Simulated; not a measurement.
Computed with an electronic-structure code on PBE0-D4/def2-TZVP structures; ΔE is electronic, products minus reactants. CCSD(T)/CBS adds triple-zeta CCSD(T) − MP2 to the extrapolated MP2 energy (def2 sets, frozen cores). This one scheme is used for every species. Functionals use def2-TZVPP. B3LYP here is the variant with VWN-RPA as its local correlation; programs differ in this.

`CC#CCF` → `C#CC` + `[CH]F`  (formal loss of a carbene)

`CC#CCF`:

Cartesian coordinates in Å:
```
C -2.054 0.062 0.163
C -0.609 0.035 0.062
C 0.589 0.005 -0.028
C 2.035 -0.017 -0.127
F 2.474 -1.044 -0.945
H -2.381 -0.134 1.187
H -2.495 -0.701 -0.483
H -2.452 1.032 -0.143
H 2.486 -0.163 0.859
H 2.407 0.923 -0.546
```

`C#CC`:

```xyz
7

C     0.551   -0.886   -1.342
C     0.162   -0.261   -0.395
C    -0.308    0.495    0.749
H     0.897   -1.441   -2.182
H     0.465    0.558    1.519
H    -0.580    1.512    0.459
H    -1.188    0.023    1.192
```

`[CH]F`:

```xyz
3

C     0.066    0.059   -0.502
F     0.466   -0.827    0.363
H    -0.532    0.767    0.139
```

CCSD(T)/CBS gives +372.9 kJ/mol.

Question: Another level gave +403.9 kJ/mol. Which?
A. ωB97X-V/def2-TZVPP
B. PBE/def2-TZVPP
C. r2SCAN0-D4/def2-TZVPP
D. B3LYP/def2-TZVPP

Answer: C. r2SCAN0-D4 403.9, PBE 392.4, ωB97X-V 381.3, B3LYP 370.6 kJ/mol.

Largest T1 diagnostic among the species: 0.018.

From r2SCAN to r2SCAN0 (25 % exact exchange), in def2-TZVPP and without D4, ΔE moves by +4.2 kJ/mol. The D4 term adds +7.3 kJ/mol with B3LYP and +4.0 kJ/mol with PBE0; it sums over pairs of atoms, weighted by their polarisabilities, and B3LYP, whose exchange is more repulsive, gets the larger term. In def2-TZVPP, CCSD(T) changes the Hartree–Fock value by +34.9 kJ/mol (the triples alone add +2.3 kJ/mol) and MP2 changes it by +64.1 kJ/mol.

CCSD(T)/CBS has its own doubt, a few kJ/mol and more with outer-core shells, so smaller differences from it don't rank the levels.

Wall-clock times of runs on species here (3 to 10 atoms): PBE0-D4/def2-TZVPP single point (3 runs), 0.71 to 2 s each; r2SCAN0-D4/def2-TZVPP single point (3 runs), 1.4 to 2.8 s each; wB97X-V/def2-TZVPP single point (3 runs), 1.5 to 4.9 s each; PBE0-D4/def2-TZVP relaxation (3 runs), 4.9 to 24 s each; CCSD(T)/def2-TZVPP single point (3 runs), 1.8 s to 2.3 min each; PBE0-D4/def2-TZVP vibrational analysis (3 runs), 5.5 s to 4.5 min each. They ran on 2 to 4 threads of Arm Neoverse V1 (where recorded). Some hosts were shared with other jobs. The program was a development build.
